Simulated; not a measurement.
**Reading a saddle point**

A first-order saddle point of AlNH$_{4}$O, closed shell, PBE0-D4/def2-TZVP, with one imaginary mode of 1420i cm⁻¹:

```
atom    x (Å)    y (Å)    z (Å)
 Al1  -0.7170   0.5501   0.1269
  N2   0.4196  -0.9008   0.4990
  H3   0.2407   0.1993   1.4968
  O4  -0.4542   1.0970  -1.4702
  H5   0.0476  -1.6330   1.0960
  H6   1.2856  -1.2238   0.0619
  H7  -0.8221   1.9114  -1.8101
```

Computed with an electronic-structure code (basis: def2-TZVPP and def2-QZVPP); correlated methods freeze the cores. Extrapolation: Hartree–Fock as exp(−7.88 √X), correlation as X^−2.97.

Which contacts change along the imaginary mode, and what lies on either side? (A judgement: the text doesn't fix the answer.)

The calculation gives: The step is AlNH₄O ([NH2][AlH][OH]) → AlHO ([OH][Al]) + NH₃ (still joined by a long Al–N bond), with the molecules in contact on both sides. Shortening one way: N2–H3; lengthening the same way: Al1–N2, Al1–H3.
```tsv
pair	one side (Å)	saddle (Å)	other side (Å)
N2–H3	2.91	1.50	1.01
Al1–N2	1.76	1.88	2.22
Al1–H3	1.58	1.71	2.81
```

Which side is lower, and how far does the saddle lie above each? (To be estimated.)

The calculation gives: The side with Al1–N2, Al1–H3 short is lower by 25.78 kcal/mol; the saddle lies 69.18 kcal/mol above it and 43.40 kcal/mol above the other (CCSD(T) at an estimated basis limit (MP2 extrapolated from triple and quadruple zeta, plus CCSD(T) − MP2 in triple zeta); electronic energies).

No T1 diagnostic of these runs exceeds 0.016. The restricted Hartree–Fock reference is unstable towards an unrestricted one at one or more of these structures. A large double-excitation amplitude points to some diradical character; no triplet was computed.

Labels in which every atom is bracketed show which atoms are joined, not bond orders.

For scale, one of the runs: CCSD(T)/def2-TZVPP, 160 basis functions, launched by `dft run in.yaml --threads 2 --pin off --events-out ev --progress --plain --max-ram 4352MiB`. The run took 18 s on 2 CPU threads of an Arm Neoverse V2 (shared host), with 1.2 GiB of host memory at its peak.
